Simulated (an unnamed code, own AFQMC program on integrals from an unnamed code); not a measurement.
# CH4Cl2GeS⁺, doublet: AFQMC among the cluster methods

```yaml
atoms:
  - { symbol: C, position_ang: [0.3787, 1.4117, 0.6856] }
  - { symbol: S, position_ang: [1.2448, 0.3204, -0.4917] }
  - { symbol: Ge, position_ang: [-0.1882, -1.3438, -0.5502] }
  - { symbol: Cl, position_ang: [0.4776, -2.6598, -2.1076] }
  - { symbol: Cl, position_ang: [-2.1526, -0.5945, -1.0495] }
  - { symbol: H, position_ang: [-0.6415, 1.6293, 0.3412] }
  - { symbol: H, position_ang: [0.9548, 2.3464, 0.7074] }
  - { symbol: H, position_ang: [0.3575, 0.9868, 1.6989] }
  - { symbol: H, position_ang: [-0.3428, -2.1428, 0.7491] }
```

Basis def2-SVP. Noble-gas cores (and the filled d shells of Ga–Kr and In–Xe) are frozen. AFQMC by an in-house program on the Cholesky factors that the unnamed code writes for its CCSD(T) run. The CISD trial takes its coefficients from CCSD amplitudes. Released means that phaseless walkers are propagated on without the constraint, phases kept. Error bars are statistical, one sigma. No spin–orbit coupling.

Determinant: UHF, the one that the program's search chose, which needn't be the lowest solution. The geometry is a PBE0/def2-SVP stationary point of this or a neighbouring charge and spin state.

No full CI on the walks' own integrals is used here. The released AFQMC energy serves as the reference, which it does only where one determinant dominates, the energy is flat over the last release times and near the phaseless one (40 meV or 2 meV an electron, half that with transition metals). On small molecules, where full CI could be run and the noise was under 10 meV, such values lay within 10 meV of it in 19 cases of 20, a flattering rate, since the rule was set on those same cases; what remains of the bias isn't in the error bar.

Cautions: no relativity below Rb; no spin-orbit coupling; inner d shell frozen; the released value is read at 0.90 1/Eh with a noise of 28 meV, more than in the cases checked (meV from the phaseless value at times in 1/Eh: -12 ± 17 at 0.21, -28 ± 19 at 0.42, -31 ± 21 at 0.63, -10 ± 28 at 0.90).

```
T1 diagnostic                               : 0.0138
weight of the determinant in the CISD state : 0.765
⟨S²⟩ of the determinant                     : 0.762
size of the correlated space                : 31 electrons in 90 orbitals
```

Reference: AFQMC with the constraint released, correlation energy -18.792 ± 0.028 eV.

```tsv
level	E − E(reference) (mEh)	share of correlation (%)
HF	690.60 ± 1.03	0.00
MP2	86.55 ± 1.03	87.47
CCSD	21.79 ± 1.03	96.85
CCSD(T)	2.95 ± 1.03	99.57
ph-AFQMC/CISD	0.37 ± 1.20	99.95
```

Released energies are given only where the last usable release times agree within the noise; a slower fall can still hide under it.

Wall times with 9 atoms in the input: CCSD(T)/def2-SVP in the unnamed code, 12 s on one NVIDIA H100 GPU, with one thread of AMD EPYC 7R13 (Zen 3). The hosts and some GPUs were shared with other jobs. The unnamed code was a development build.
